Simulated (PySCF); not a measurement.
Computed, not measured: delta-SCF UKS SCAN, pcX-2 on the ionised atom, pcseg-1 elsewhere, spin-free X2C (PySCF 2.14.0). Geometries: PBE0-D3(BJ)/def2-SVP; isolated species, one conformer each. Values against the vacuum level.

**Question.** Rank by computed C 1s binding energy, lowest first.
A. C2 in `[CH3:1][C@@H:2]1[CH2:3][CH2:4][C:5]1=[O:6]`
B. C3 in `[CH2:1]1[CH2:2][C@@H:3]2[O:4][C@@H:5]2[CH2:6]1`
C. C4 in `[CH3:1]/[CH:2]=[CH:3]/[C:4]([CH3:5])=[O:6]`
D. C1 in `[CH:1]#[C:2][C:3]([CH3:4])([CH3:5])[OH:6]`

**Answer.** D (290.31 eV), A (290.85 eV), B (291.89 eV), C (292.99 eV).

From the lowest up, the atoms are bonded to: C (triple bond) and H (290.31); 3 C and H (290.85); O, 2 C and H (291.89); O (double bond) and 2 C (292.99).

**Question.** Order these sites by rising O 1s binding energy.
A. Oxygen in `C[C@@H]1CCC1=O`
B. Oxygen in `C1C[C@@H]2O[C@@H]2C1`
C. Oxygen in `O=C(/C=C/C)C`
D. Oxygen in `C#CC(C)(C)O`

**Answer.** C (536.97 eV), A (537.76 eV), B (538.07 eV), D (538.57 eV).

From the lowest up, the atoms are bonded to: C (double bond) (536.97); C (double bond) (537.76); 2 C (538.07); C and H (538.57).

Cost: 4 timed runs behind this (inputs of 14 atoms) took 30 to 56 s of wall time each, on one thread of Arm Neoverse V1 or Arm Neoverse V2 (where recorded). Some hosts were shared with other jobs, which can slow a run.
